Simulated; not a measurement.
C4. The state is a quintet with charge 0. Geometry PBE-D4/def2-TZVP.

```
atom   x (Å)   y (Å)   z (Å)
  C1  -0.660  -0.428   0.333
  C2   0.782   0.278  -0.203
  C3  -0.029  -0.630  -0.907
  C4  -0.092   0.779   0.778
```

At PBE0-D4/def2-TZVP a broken-symmetry singlet of charge 0 lies 2.44 eV below the quintet, each at its own geometry. The structure comes from a short search, and lower isomers may exist.

Question: Estimate the α-spin orbital energies around the gap (eV) with HF/6-31G, PBE-D4/def2-TZVP, PBE0-D4/def2-TZVP, BHLYP-D4/def2-TZVP, ωB97X-V/def2-TZVP.

Answer: 
```
orbital  HF/6-31G  PBE-D4/def2-TZVP  PBE0-D4/def2-TZVP  BHLYP-D4/def2-TZVP  ωB97X-V/def2-TZVP
 HOMO−5    -17.81            -11.12             -12.72              -14.40             -15.31
 HOMO−4    -16.99            -10.77             -12.70              -14.16             -15.26
 HOMO−3    -14.35             -8.46              -9.92              -11.25             -12.24
 HOMO−2    -12.77             -7.85              -9.53              -10.96             -11.89
 HOMO−1    -11.11             -5.72              -7.04               -8.08              -9.21
   HOMO     -9.80             -5.45              -6.75               -7.97              -9.07
   LUMO      3.20             -2.94              -1.80               -0.53               0.57
 LUMO+1      3.84             -1.05              -0.13                1.01               2.25
 LUMO+2      8.44              2.13               3.01                3.84               5.09
 LUMO+3     10.57              3.09               3.89                4.62               5.91
 LUMO+4     12.16              3.11               3.92                4.66               5.99
 LUMO+5     12.68              3.79               4.63                5.41               6.69
 β HOMO    -10.07             -8.61              -9.37              -10.11             -11.77
 β LUMO      0.57             -6.03              -4.82               -3.70              -2.72
```

Time and hardware: 5 timed runs behind this (inputs of 4 atoms) needed 0.15 to 2.9 s of wall time each (median 1.1 s), on 4 threads of Arm Neoverse V1. Among them: PBE-D4/def2-TZVP single point, 1 s; BHLYP-D4/def2-TZVP single point, 1.1 s; PBE0-D4/def2-TZVP single point, 1.5 s; wB97X-V/def2-TZVP single point, 2.9 s. Launch command: `dft run in.yaml --threads 4 --pin off --events-out ev --progress --plain --max-ram 3916MiB`. The times give a sense of scale, and aren't a controlled comparison. The hosts were shared with other jobs. The program was a development build.
